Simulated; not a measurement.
## PdH, doublet: vertical spin and charge gaps

Geometry (PBE0/def2-TZVP stationary point for this spin):

```xyz
2

Pd    0.0000    0.0000    0.0000
H     0.0000    0.0000    1.5320
```

Basis def2-SVP with its core potentials. Only valence electrons are correlated (noble-gas cores frozen). Prefix R: restricted or restricted open-shell reference; prefix U: unrestricted. Active spaces: valence = (11e, 7o) chosen from the atoms' valence shells. No spin–orbit coupling is included; scalar relativity enters through the core potentials alone. The metal's outer-core shells are frozen, which leaves out core–valence correlation.

Gaps are energies of the second state less the first, at fixed atoms, for a selection of the levels run; each method lands on the state that its own search finds for that charge and spin.

Unrestricted rows (U, and Kohn–Sham where it breaks symmetry) aren't spin-pure: their determinants' ⟨S²⟩ exceeds S(S+1) by up to 0.49, so they mix in states of higher spin. For open shells CISD is restricted-active-space CI with the open shells as a complete middle space. A value is left out where its run failed or describes another state than the reference as far as symmetry and spin tell, or, spin-broken singlets apart, can't be checked.

Problem. PBE gives 9.936 eV for removing an electron, to the triplet. Estimate what UCCSDTQ gives in def2-SVP.

Solution. UCCSDTQ in def2-SVP gives 9.106 eV, so against it PBE is off by 0.830 eV, of which a good part can be the reference's own basis and frozen-core error.

```json
{"level": "UMP2", "gap (eV)": "9.049", "error (meV)": "-57"}
{"level": "CISD", "gap (eV)": "8.885", "error (meV)": "-221"}
{"level": "UCCSD(T)", "gap (eV)": "9.106", "error (meV)": "0"}
{"level": "UCCSDT", "gap (eV)": "9.106", "error (meV)": "0"}
{"level": "CASSCF (valence space)", "gap (eV)": "7.945", "error (meV)": "-1161"}
{"level": "NEVPT2 (valence space)", "gap (eV)": "9.002", "error (meV)": "-104"}
{"level": "MRCISD+Q (valence space)", "gap (eV)": "9.034", "error (meV)": "-72"}
{"level": "B3LYP", "gap (eV)": "9.846", "error (meV)": "740"}
{"level": "B2PLYP", "gap (eV)": "9.512", "error (meV)": "406"}
{"level": "RPA-PBE", "gap (eV)": "9.308", "error (meV)": "202"}
```

Removing an electron, to the singlet: 8.058 eV at RCCSDTQ.

| level | gap (eV) | error (meV) | ⟨S²⟩ where 0.1 over S(S+1) (first / second) |
| --- | --- | --- | --- |
| RHF | 7.855 | -203 | – / – |
| RMP2 | 8.195 | 137 | – / – |
| CISD | 8.017 | -41 | – / – |
| RCCSD | 8.054 | -4 | – / – |
| RCCSD(T) | 8.068 | 10 | – / – |
| RCCSDT | 8.067 | 9 | – / – |
| RCCSDT(Q) | 8.054 | -4 | – / – |
| CASSCF (valence space) | 6.987 | -1071 | – / – |
| NEVPT2 (valence space) | 7.911 | -147 | – / – |
| MRCISD (valence space) | 7.844 | -214 | – / – |
| MRCISD+Q (valence space) | 7.966 | -92 | – / – |
| PBE | 8.886 | 828 | – / – |
| r2SCAN | 8.876 | 818 | – / 0.13 |
| PBE0 | 8.779 | 721 | – / – |
| B3LYP | 8.920 | 862 | – / – |
| wB97M-V | 8.539 | 481 | – / – |
| B2PLYP | 8.606 | 548 | – / – |
| RPA-PBE | 8.278 | 220 | – / – |

Quartet less doublet: 3.036 eV at UCCSDTQ.

| level | gap (eV) | error (meV) |
| --- | --- | --- |
| UHF | 2.097 | -939 |
| UMP2 | 2.997 | -39 |
| CISD | 2.867 | -169 |
| UCCSD | 2.963 | -73 |
| UCCSD(T) | 3.042 | 6 |
| UCCSDT | 3.038 | 2 |
| UCCSDT(Q) | 3.036 | 0 |
| CASSCF (valence space) | 2.788 | -248 |
| NEVPT2 (valence space) | 3.143 | 107 |
| MRCISD (valence space) | 3.030 | -6 |
| MRCISD+Q (valence space) | 3.027 | -9 |
| PBE | 3.465 | 429 |
| r2SCAN | 3.105 | 69 |
| PBE0 | 3.238 | 202 |
| B3LYP | 3.360 | 324 |
| wB97M-V | 3.442 | 406 |
| B2PLYP | 3.249 | 213 |
| RPA-PBE | 2.934 | -102 |

In so small a basis the reference is far from its limit while semilocal and hybrid functionals are nearer theirs (RPA and double hybrids share part of the reference's basis error), so the functionals' errors here hold much of the reference's basis and frozen-core error, which can add to them or hide them.

The reference is named with each gap: full CI where it ran, else the highest cluster level, uncertain by about the last step of the series. The frozen core follows each run's orbitals, which can shift R against U totals by a few meV for light atoms and by up to 0.1 eV past Ca.

Cost: 73 timed runs behind this (inputs of 2 atoms) took 0.43 to 60 s of wall time each (median 3 s), on 1 to 2 threads of AMD EPYC 7R13, plus one NVIDIA H100 GPU for 8 of the runs. Among them: PBE0/def2-SVP (5 runs), 0.43 to 1.5 s each on one thread; B2PLYP/def2-SVP (4 runs), 1.5 to 6 s each on one thread; CCSD(T)/def2-SVP (8 runs), 1.2 to 6 s each on one thread; r2SCAN/def2-SVP (4 runs), 2.5 to 9.5 s each on one thread; B97M-V/def2-SVP, 9 s on one thread; CCSDTQ/def2-SVP (8 runs), 6 to 60 s each on one NVIDIA H100 GPU, with 2 threads. Launch command of the longest: `dft run in.yaml --threads 2 --pin off --events-out ev --progress --plain --max-ram 16896MiB --backend cuda --devices 0, --max-vram 18GiB`. Each time covers all that its run computed. The hosts and some GPUs were shared with other jobs. The program was a development build.
